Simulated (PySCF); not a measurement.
# C3H2ClNS: runs on many settings

Aim: see how C3H2ClNS (`Clc1cscn1`) answers to the choice of functional, basis, grid and SCF options.

Computed with PySCF 2.14.0, with density-fitted response routines of our own, on a single molecule in the gas phase. Atoms are numbered from 0 throughout.

### Step 1. The molecule as given

8 atoms, charge 0, multiplicity 1; geometry from: GFN2-xTB.

Bonds of the start (Å): Cl0–C1 1.70, C1–C2 1.36, C2–S3 1.72, S3–C4 1.73, C4–N5 1.28, N5–C1 1.35, C2–H6 1.07, C4–H7 1.07.

### Step 2. Nuclear shieldings: PBE0/pcSseg-1

The job: settings as JSON, then the geometry in Å.

```
{"job": {"kind": "nmr", "xc": "PBE0", "basis": "pcSseg-1"}, "charge": 0, "multiplicity": 1}
Cl    -1.972476     1.706491     0.377782
C     -0.682610     0.592848     0.376673
C     -0.828007    -0.761976     0.439861
S      0.716898    -1.508146     0.413665
C      1.425650     0.070804     0.319786
N      0.590907     1.043302     0.309661
H     -1.729044    -1.335378     0.498285
H      2.487739     0.201467     0.274556
```

With the program's defaults for keys left out, this is: GIAO PBE0/pcSseg-1 NMR shielding, non-relativistic, gas phase.

Run with:

```
$ OMP_NUM_THREADS=1 python probes_run.py task.json out
```

The driver reads the jobs from task.json and runs them one after another.

The log of the run:

```text
coarse grid: 8808 points
cycle   1  E = -1028.0403784870  dE =  1.231e+00  |g| = 3.325e-01  |ddm| = 3.038e+00
cycle   2  E = -1028.0161382759  dE =  2.424e-02  |g| = 4.834e-01  |ddm| = 7.206e-01
cycle   3  E = -1028.0666342080  dE = -5.050e-02  |g| = 6.731e-02  |ddm| = 4.309e-01
cycle   4  E = -1028.0672050730  dE = -5.709e-04  |g| = 4.328e-02  |ddm| = 8.955e-02
cycle   5  E = -1028.0676336469  dE = -4.286e-04  |g| = 8.716e-03  |ddm| = 4.554e-02
cycle   6  E = -1028.0676515557  dE = -1.791e-05  |g| = 3.219e-03  |ddm| = 1.243e-02
cycle   7  E = -1028.0676539437  dE = -2.388e-06  |g| = 1.391e-03  |ddm| = 4.723e-03
final grid: 78856 points
cycle   8  E = -1028.1036551294  dE = -1.348e-05  |g| = 9.482e-03  |ddm| = 2.427e-02
cycle   9  E = -1028.1036047563  dE =  5.037e-05  |g| = 1.644e-02  |ddm| = 2.606e-02
cycle  10  E = -1028.1036764340  dE = -7.168e-05  |g| = 2.139e-03  |ddm| = 1.858e-02
cycle  11  E = -1028.1036774538  dE = -1.020e-06  |g| = 4.932e-04  |ddm| = 2.035e-03
cycle  12  E = -1028.1036775098  dE = -5.602e-08  |g| = 4.627e-05  |ddm| = 4.562e-04
cycle  13  E = -1028.1036775102  dE = -3.533e-10  |g| = 2.668e-05  |ddm| = 7.631e-05
converged SCF energy = -1028.1036775102

GIAO shielding tensors (ppm)
atom      isotropic    diamagn.    paramagn.     s11        s22        s33       span
  0 Cl     735.347    1145.460    -410.112    493.420    695.258   1017.364    523.944
  1 C       35.740     251.039    -215.298    -30.861     65.841     72.241    103.102
  2 C       64.633     257.677    -193.045    -15.583     69.083    140.398    155.981
  3 S      212.220    1055.668    -843.448     -3.929    275.203    365.385    369.314
  4 C       31.650     256.365    -224.715    -47.476     26.287    116.139    163.614
  5 N      -92.712     327.375    -420.087   -375.974   -112.635    210.473    586.446
  6 H       24.754      30.879      -6.125     21.097     26.133     27.031      5.934
  7 H       23.441      29.457      -6.016     20.102     22.610     27.611      7.509
```

It took 9 s on 1 thread of AMD EPYC 7B13, shared host; peak memory 0.61 GiB.

The references, computed at this level on geometries of the same kind, shield at (ppm): 1H TMS 31.72, 13C TMS 186.9, 15N NH3 267.7, 33S CS2 504, 35Cl HCl 950. Their shielding less the atom's gives the shift. The references are single molecules in the gas phase, so shifts against H2O, NH3, PH3, H3PO4 or CFCl3 are not on the usual liquid scales and can be off by tens of ppm.

| atoms | environment | σ (ppm) | δ (ppm) | δ scaled to CDCl3 |
| --- | --- | --- | --- | --- |
| C4 | aromatic CH between two ring heteroatoms | 31.6 | 155.3 | 145.2 |
| C1 | aromatic carbon bearing chlorine | 35.7 | 151.2 | 145.6 |
| C2 | aromatic CH next to the ring sulfur | 64.6 | 122.3 | 113.0 |
| H7 | hydrogen on an aromatic CH between two ring heteroatoms | 23.44 | 8.28 | 7.91 |
| H6 | hydrogen on an aromatic CH next to the ring sulfur | 24.75 | 6.96 | 6.67 |
| Cl0 | chlorine bonded to C | 735 | 214 | – |
| S3 | aromatic ring sulfur | 212 | 292 | – |
| N5 | pyridine-type nitrogen of an azole | -92.7 | 360.4 | – |

The scaled column applies a straight-line fit of computed shieldings to shifts measured in CDCl3, with any fitted terms for Cl, Br or S neighbours (root-mean-square error 0.16 ppm for H, 1.9 ppm for C).

Charges from the same density, by scheme (e):

| atoms | Mulliken | IAO | Hirshfeld | ESP fit |
| --- | --- | --- | --- | --- |
| Cl0 | -0.06 | 0.01 | -0.02 | -0.07 |
| C1 | 0.17 | 0.06 | 0.04 | 0.24 |
| C2 | -0.25 | -0.36 | -0.10 | -0.26 |
| S3 | 0.24 | 0.34 | 0.13 | 0.04 |
| C4 | -0.02 | -0.15 | 0.00 | 0.12 |
| N5 | -0.35 | -0.27 | -0.18 | -0.41 |

Mayer bond orders: Cl0–C1 1.06, C1–C2 1.46, C2–S3 1.19, S3–C4 1.16, C4–N5 1.67, N5–C1 1.29.

Ring of atoms C1, C2, S3, C4, N5: NICS(0) -12.8, NICS(1) -11.7, NICS(1)zz -27.4 ppm (means of both faces).

### Step 3. TDDFT and polarisability: PBE0/def2-SVPD

Settings changed since step 2:

```diff
@@ -1,2 +1,2 @@
-{"job": {"kind": "nmr", "xc": "PBE0", "basis": "pcSseg-1"}, "charge": 0, "multiplicity": 1}
+{"job": {"kind": "uv", "xc": "PBE0", "basis": "def2-SVPD", "nstates": 6, "ntriplets": 2}, "charge": 0, "multiplicity": 1}
 Cl    -1.972476     1.706491     0.377782
```

Method: TDDFT PBE0/def2-SVPD, vertical, gas phase, core orbitals frozen in the response.

The log of the run:

```text
coarse grid: 8808 points
cycle   1  E = -1027.6621356418  dE =  1.179e+00  |g| = 3.158e-01  |ddm| = 5.666e+00
cycle   2  E = -1027.6366770605  dE =  2.546e-02  |g| = 4.733e-01  |ddm| = 2.006e+00
cycle   3  E = -1027.6872719818  dE = -5.059e-02  |g| = 6.648e-02  |ddm| = 1.256e+00
cycle   4  E = -1027.6878785230  dE = -6.065e-04  |g| = 4.145e-02  |ddm| = 2.013e-01
cycle   5  E = -1027.6882919533  dE = -4.134e-04  |g| = 8.644e-03  |ddm| = 9.797e-02
cycle   6  E = -1027.6883107349  dE = -1.878e-05  |g| = 3.133e-03  |ddm| = 2.413e-02
cycle   7  E = -1027.6883133497  dE = -2.615e-06  |g| = 1.203e-03  |ddm| = 6.670e-03
final grid: 78856 points
cycle   8  E = -1027.7912313435  dE = -7.805e-06  |g| = 9.145e-03  |ddm| = 7.067e-02
cycle   9  E = -1027.7911766593  dE =  5.468e-05  |g| = 1.654e-02  |ddm| = 5.066e-02
cycle  10  E = -1027.7912534374  dE = -7.678e-05  |g| = 2.015e-03  |ddm| = 3.784e-02
cycle  11  E = -1027.7912544048  dE = -9.674e-07  |g| = 2.825e-04  |ddm| = 3.902e-03
cycle  12  E = -1027.7912544264  dE = -2.155e-08  |g| = 4.802e-05  |ddm| = 6.181e-04
cycle  13  E = -1027.7912544269  dE = -4.945e-10  |g| = 2.499e-05  |ddm| = 1.361e-04
converged SCF energy = -1027.7912544269

Static polarisability (au): isotropic 71.069, principal 46.617 70.498 96.091

Singlet excitations
state   eV       nm        f      main configurations
  1   5.3231    232.9   0.06499   H->L 0.94
  2   5.5254    224.4   0.00010   H-1->L 0.99
  3   5.6588    219.1   0.00050   H->L+1 0.97
  4   6.4588    192.0   0.01429   H-2->L 0.73, H->L+2 0.20
  5   6.7523    183.6   0.00207   H->L+3 0.89
  6   6.7967    182.4   0.00195   H-3->L 0.97

Triplet excitations (Tamm-Dancoff, eV): 3.6438 5.0143
```

Wall time 9.3 s (1 thread of AMD EPYC 7B13, shared host); peak memory 0.66 GiB.

The orbitals next to the gap, with their largest atomic shares:

| orbital | eV | atoms |
| --- | --- | --- |
| HOMO−3 | -9.29 | Cl0 80 %, C1 9 % |
| HOMO−2 | -8.75 | S3 34 %, N5 27 %, C2 17 % |
| HOMO−1 | -8.54 | N5 60 %, S3 16 %, C4 9 % |
| HOMO | -7.32 | Cl0 23 %, C2 22 %, C1 20 % |
| LUMO | -1.27 | S3 25 %, C4 25 %, C2 19 % |
| LUMO+1 | -0.26 | S3 60 %, C2 10 %, Cl0 10 % |
| LUMO+2 | 0.53 | C1 25 %, N5 24 %, C2 14 % |

With each of the 6 states as a Gaussian band of 0.4 eV half-width at 1/e, the curve within the window shown has maxima at 233 nm (ε 2,600), 191 nm (ε 680) L/(mol cm). Beyond the last state computed it falls off for lack of states. The curve at chosen wavelengths:

nm, ε (L/mol/cm) and a bar:
```
      175        130 
      178        234 #
      182        412 ###
      185        546 #####
      189        661 ######
      192        670 ######
      196        581 #####
      199        472 ####
      203        347 ###
      206        314 ##
      210        407 ###
      213        600 ######
      217       1019 ###########
      220       1420 ###############
      224       1975 ######################
      227       2325 ##########################
      231       2605 ##############################
      234       2639 ##############################
      238       2457 ############################
      241       2192 #########################
      245       1748 ###################
      248       1402 ###############
      252        982 ##########
      255        721 #######
      259        453 ####
      262        309 ##
```

Further results of this job:

| property | computed |
| --- | --- |
| dipole moment (D) | 2.45 |
| polarisability (Å³) | 10.53 |
| HOMO–LUMO gap (eV) | 6.05 |
| −ε(HOMO) (eV) | 7.32 |

### Step 4. Indirect couplings: BP86/6-311G**

Settings changed since step 3:

```diff
@@ -1,2 +1,2 @@
-{"job": {"kind": "uv", "xc": "PBE0", "basis": "def2-SVPD", "nstates": 6, "ntriplets": 2}, "charge": 0, "multiplicity": 1}
+{"job": {"kind": "j", "xc": "BP86", "basis": "6-311G**", "scf": {"damp": 0.2}}, "charge": 0, "multiplicity": 1}
 Cl    -1.972476     1.706491     0.377782
```

Method: BP86/6-311G** indirect spin-spin coupling, non-relativistic, gas phase.

The log of the run:

```text
damping 0.20 in the first 6 cycles
final grid: 78856 points
cycle   1  E = -1028.7542191923  dE =  1.020e+00  |g| = 4.493e-01  |ddm| = 2.856e+00
cycle   2  E = -1028.6990675311  dE =  5.515e-02  |g| = 6.246e-01  |ddm| = 8.855e-01
cycle   3  E = -1028.4946105053  dE =  2.045e-01  |g| = 1.116e+00  |ddm| = 1.427e+00
cycle   4  E = -1026.7059249332  dE =  1.789e+00  |g| = 2.686e+00  |ddm| = 4.876e+00
cycle   5  E = -1018.4194849739  dE =  8.286e+00  |g| = 5.681e+00  |ddm| = 9.470e+00
cycle   6  E = -937.8583250360  dE =  8.056e+01  |g| = 1.310e+01  |ddm| = 2.247e+01
cycle   7  E = -760.9927737481  dE =  1.769e+02  |g| = 1.661e+01  |ddm| = 2.781e+01
cycle   8  E = -997.3051404994  dE = -2.363e+02  |g| = 1.117e+01  |ddm| = 2.083e+01
cycle   9  E = -1009.5059953809  dE = -1.220e+01  |g| = 7.899e+00  |ddm| = 3.322e+01
cycle  10  E = -1014.5158871649  dE = -5.010e+00  |g| = 5.200e+00  |ddm| = 3.222e+01
cycle  11  E = -1010.7098832044  dE =  3.806e+00  |g| = 6.884e+00  |ddm| = 3.771e+01
cycle  12  E = -1027.4135557867  dE = -1.670e+01  |g| = 2.282e+00  |ddm| = 3.715e+01
cycle  13  E = -1024.6157545652  dE =  2.798e+00  |g| = 3.371e+00  |ddm| = 6.483e+00
cycle  14  E = -1028.5109395981  dE = -3.895e+00  |g| = 9.789e-01  |ddm| = 6.799e+00
cycle  15  E = -1028.5579126311  dE = -4.697e-02  |g| = 9.669e-01  |ddm| = 1.851e+00
cycle  16  E = -1028.7747414255  dE = -2.168e-01  |g| = 2.883e-01  |ddm| = 9.092e-01
cycle  17  E = -1028.7891895497  dE = -1.445e-02  |g| = 1.421e-01  |ddm| = 3.668e-01
cycle  18  E = -1028.7953492107  dE = -6.160e-03  |g| = 2.851e-02  |ddm| = 1.832e-01
cycle  19  E = -1028.7954837142  dE = -1.345e-04  |g| = 1.704e-02  |ddm| = 3.941e-02
cycle  20  E = -1028.7955569320  dE = -7.322e-05  |g| = 2.691e-03  |ddm| = 1.484e-02
cycle  21  E = -1028.7955586174  dE = -1.685e-06  |g| = 5.621e-04  |ddm| = 2.932e-03
cycle  22  E = -1028.7955586975  dE = -8.009e-08  |g| = 1.580e-04  |ddm| = 8.117e-04
cycle  23  E = -1028.7955586988  dE = -1.377e-09  |g| = 1.440e-04  |ddm| = 3.194e-04
cycle  24  E = -1028.7955587043  dE = -5.486e-09  |g| = 1.686e-05  |ddm| = 1.391e-04
cycle  25  E = -1028.7955587044  dE = -3.683e-11  |g| = 1.295e-05  |ddm| = 3.317e-05
converged SCF energy = -1028.7955587044

Indirect spin-spin couplings (Hz)
  i      j    bonds     total        FC       PSO       DSO        SD
  1 C    2 C    1     75.395    79.626    -6.617     0.365     2.020
  1 C    3 S    2      2.196     0.558     0.737     0.005     0.897
  1 C    4 C    2      2.801     2.540     0.504     0.032    -0.274
  1 C    5 N    1      2.474    -0.908     3.814    -0.139    -0.293
  1 C    6 H    2      4.414     5.337    -0.663    -0.196    -0.063
  1 C    7 H    3     16.682    16.644     0.525    -0.544     0.057
  2 C    3 S    1    -18.723   -13.860    -5.149     0.047     0.239
  2 C    4 C    2      2.537     2.135    -1.135     0.031     1.506
  2 C    5 N    2      2.410     1.947     0.214     0.000     0.248
  2 C    6 H    1    168.986   167.308     0.001     1.126     0.550
  2 C    7 H    3      0.702     1.021     0.217    -0.572     0.036
  3 S    4 C    1    -26.419   -20.242    -6.836     0.048     0.611
  3 S    5 N    2      2.298    -0.267     2.590     0.005    -0.030
  3 S    6 H    2     11.019    11.824    -0.755    -0.084     0.033
  3 S    7 H    2     13.768    15.085    -1.192    -0.086    -0.038
  4 C    5 N    1      2.776    -1.368     5.073    -0.108    -0.820
  4 C    6 H    3      7.288     7.593     0.195    -0.559     0.058
  4 C    7 H    1    192.672   191.154    -0.162     1.135     0.544
  5 N    6 H    3     -0.512    -0.734    -0.016     0.230     0.008
  5 N    7 H    2    -11.004   -11.699     0.566     0.161    -0.032
  6 H    7 H    4      0.908     1.414     1.748    -2.352     0.096
```

Wall time 22 s (1 thread of AMD EPYC 7B13, shared host); peak memory 0.47 GiB.

The basis is not made for couplings: without tight functions at the nuclei these values are rough.

Couplings of 1 Hz or more over one to four bonds, nine at most for each number (isotopes 13C, 1H, 15N, 33S):

| pair | bonds | J (Hz) | Fermi contact (Hz) | dihedral (°) |
| --- | --- | --- | --- | --- |
| C4–H7 | 1 | 192.7 | 191.2 | – |
| C2–H6 | 1 | 169.0 | 167.3 | – |
| C1–C2 | 1 | 75.4 | 79.6 | – |
| S3–C4 | 1 | -26.4 | -20.2 | – |
| C2–S3 | 1 | -18.7 | -13.9 | – |
| C4–N5 | 1 | 2.8 | -1.4 | – |
| C1–N5 | 1 | 2.5 | -0.9 | – |
| S3–H7 | 2 | 13.8 | 15.1 | – |
| S3–H6 | 2 | 11.0 | 11.8 | – |
| N5–H7 | 2 | -11.0 | -11.7 | – |
| C1–H6 | 2 | 4.4 | 5.3 | – |
| C1–C4 | 2 | 2.8 | 2.5 | – |
| C2–C4 | 2 | 2.5 | 2.1 | – |
| C2–N5 | 2 | 2.4 | 1.9 | – |
| S3–N5 | 2 | 2.3 | -0.3 | – |
| C1–S3 | 2 | 2.2 | 0.6 | – |
| C1–H7 | 3 | 16.7 | 16.6 | -180 |
| C4–H6 | 3 | 7.3 | 7.6 | -180 |

The response was solved for the nuclei of C, H, N, S alone, so couplings that need other nuclei can be missing.

Quadrupole couplings from the field gradients of the same density:

| atom | isotope | eQq/h (MHz) | η |
| --- | --- | --- | --- |
| Cl0 | 35Cl | -66.5 | 0.11 |
| S3 | 33S | -25.6 | 0.46 |
| N5 | 14N | -4.433 | 0.11 |

Shifts (PBE0/pcSseg-1, scaled to CDCl3) and these couplings together give the proton spectrum at 400 MHz below. Couplings to quadrupolar nuclei are left out.

1H NMR δ 7.91 (s, 1H), 6.67 (s, 1H).

(Part 1 of 2 ends here.)
